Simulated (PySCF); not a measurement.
```xyz
10

C      1.6250    -0.1134     0.3691
C      0.3500    -0.0244     0.0795
C     -0.7972     0.8212    -0.2294
C     -0.9191    -0.7014    -0.1605
H      2.0980    -1.0731     0.5349
H      2.2455     0.7700     0.4517
H     -1.2470     1.3988     0.5685
H     -0.8519     1.2869    -1.2055
H     -1.0541    -1.2382    -1.0912
H     -1.4492    -1.1263     0.6828
```

Charge 0, multiplicity 1.

### Question
Give the Mulliken and meta-Löwdin atomic charges from CAM-B3LYP-D3(BJ)/def2-TZVP (PySCF).

### Answer

```json
[
 {"atom": "C1", "Mulliken (e)": "-0.31", "meta-Löwdin (e)": "-0.28"},
 {"atom": "C2", "Mulliken (e)": "0.00", "meta-Löwdin (e)": "0.03"},
 {"atom": "C3", "Mulliken (e)": "-0.20", "meta-Löwdin (e)": "-0.25"},
 {"atom": "C4", "Mulliken (e)": "-0.20", "meta-Löwdin (e)": "-0.25"},
 {"atom": "H5", "Mulliken (e)": "0.12", "meta-Löwdin (e)": "0.12"},
 {"atom": "H6", "Mulliken (e)": "0.12", "meta-Löwdin (e)": "0.12"},
 {"atom": "H7", "Mulliken (e)": "0.12", "meta-Löwdin (e)": "0.13"},
 {"atom": "H8", "Mulliken (e)": "0.12", "meta-Löwdin (e)": "0.13"},
 {"atom": "H9", "Mulliken (e)": "0.12", "meta-Löwdin (e)": "0.13"},
 {"atom": "H10", "Mulliken (e)": "0.12", "meta-Löwdin (e)": "0.13"}
]
```
